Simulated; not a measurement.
in.yaml

```yaml
crystal:
  periodic: [false, false, false]
  atoms:
    - {symbol: B, position_ang: [0.000000, 0.000000, 0.234431]}
    - {symbol: O, position_ang: [0.000000, 0.000000, -1.641569]}
    - {symbol: H, position_ang: [0.000000, 0.000000, 1.407138]}
basis:
  gaussian: {orbitals: "6-31G*"}
correlation: {method: fic_mrcisd_q, electrons: valence, active_space: {window: {electrons: 2, orbitals: 2}, states: [{multiplicity: 1, weights: []}]}}
```

```sh
$ dft run in.yaml --threads 1 --pin off --events-out ev --progress --plain --max-ram 2393MiB
```

(1) What does the program do with this input?

Results:

(1) Refused. The input was made wrong on purpose (impossible set of states or weights), so the run isn't a sound calculation of what was asked.
```
Error: set 0 has no weights, but each of its states needs one positive weight
```

The calculation behind this (3 atoms in its input) lasted 0.03 s of wall time on one thread of Intel Xeon Platinum 8259CL. The host was shared, so the time is rough. The program was a development build.
